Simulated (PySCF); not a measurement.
Intended: CF$_{4}$, charge -1, doublet, at the geometry of the source list (a state made from the parent by changing its charge; the spin is typed, not shown lowest) (in this run its highest filled SCF level lies above zero, so its values depend strongly on the basis, on diffuse functions most of all), CCSD/STO-3G run with PySCF.

Here is a job for PySCF.
```python
from pyscf import gto, scf, cc

mol = gto.Mole()
mol.atom = '''
    F    -0.03650000   -1.03070000   -0.81450000
    C     0.00000000    0.00000000   -0.00000000
    F    -0.13860000    1.10930000   -0.69080000
    F    -0.97710000   -0.09710000    0.87340000
    F     1.15220000    0.01840000    0.63180000
'''
mol.basis = 'sto-3g'
mol.charge = -1
mol.spin = 3
mol.verbose = 4
mol.build()

mf = scf.UHF(mol)
mf.kernel()

mycc = cc.CCSD(mf)
mycc.kernel()
print('E(CCSD) = %.10f' % mycc.e_tot)
mf.analyze()
```

Output, abridged:

```
 ** Mulliken Spin Density (per atom)  **
spin density of  0 F =      0.64663
spin density of  1 C =      1.22629
spin density of  2 F =      0.57905
spin density of  3 F =      0.57855
spin density of  4 F =     -0.03052
 ** Mulliken pop alpha/beta on meta-lowdin orthogonal AOs **
 ** Mulliken pop       alpha | beta **
pop of  0 F 1s        1.00000 | 0.99998
pop of  0 F 2s        0.99977 | 0.91704
pop of  0 F 2px       0.98064 | 0.92692
pop of  0 F 2py       0.99160 | 0.73626
pop of  0 F 2pz       0.98023 | 0.72540
pop of  1 C 1s        0.99998 | 0.99995
pop of  1 C 2s        0.87477 | 0.44364
pop of  1 C 2px       0.51835 | 0.32842
pop of  1 C 2py       0.77132 | 0.35851
pop of  1 C 2pz       0.53888 | 0.34648
pop of  2 F 1s        0.99999 | 0.99998
pop of  2 F 2s        0.96942 | 0.92202
pop of  2 F 2px       0.97386 | 0.86698
pop of  2 F 2py       0.93134 | 0.81198
pop of  2 F 2pz       0.98721 | 0.68181
pop of  3 F 1s        0.99999 | 0.99998
pop of  3 F 2s        0.96982 | 0.92202
pop of  3 F 2px       0.92710 | 0.86409
pop of  3 F 2py       0.99556 | 0.61131
pop of  3 F 2pz       0.97015 | 0.88667
pop of  4 F 1s        0.99998 | 0.99998
pop of  4 F 2s        0.92806 | 0.92778
pop of  4 F 2px       0.78476 | 0.81490
pop of  4 F 2py       0.98947 | 0.97850
pop of  4 F 2pz       0.91776 | 0.92939
In total            23.00000 | 20.00000
 ** Mulliken atomic charges   ( Nelec_alpha | Nelec_beta ) **
charge of  0F =     -0.25785  (     4.95224      4.30561 )
charge of  1C =     -0.18031  (     3.70330      2.47701 )
charge of  2F =     -0.14459  (     4.86182      4.28277 )
charge of  3F =     -0.14668  (     4.86261      4.28407 )
charge of  4F =     -0.27057  (     4.62002      4.65055 )

WARN: System has nonzero charge -1; the dipole moment is origin-dependent.
Location of origin: [0. 0. 0.]

Dipole moment(X, Y, Z, Debye): -0.01252,  0.24736,  0.19066
```

Q: Diagnose this run.

A: The spin was typed as 3, another state of the same parity. The run doesn't converge: `UCCSD not converged`. Mend: spin=1.
```diff
 mol.charge = -1
-mol.spin = 3
+mol.spin = 1
 mol.build()
```
The mended run converges to -429.04997 Eh.
